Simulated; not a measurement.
How the TA phonon frequency at L of rock-salt ZrC moves with the method

No measured value is used here.

```json
[
 {"level (code)": "LDA", "value (cm⁻¹)": "194", "cell (Å³/atom)": "12.50"},
 {"level (code)": "PBE", "value (cm⁻¹)": "180", "cell (Å³/atom)": "13.05"},
 {"level (code)": "PBEsol", "value (cm⁻¹)": "190", "cell (Å³/atom)": "12.72"},
 {"level (code)": "r²SCAN", "value (cm⁻¹)": "179", "cell (Å³/atom)": "13.07"}
]
```

Each level is taken at its own relaxed cell. Cutoffs differ between the levels. The program's density-functional and Hartree–Fock values are scalar-relativistic unless marked +SOC, with PAW data made under PBE.

The program is a quantum-chemistry and plane-wave code.
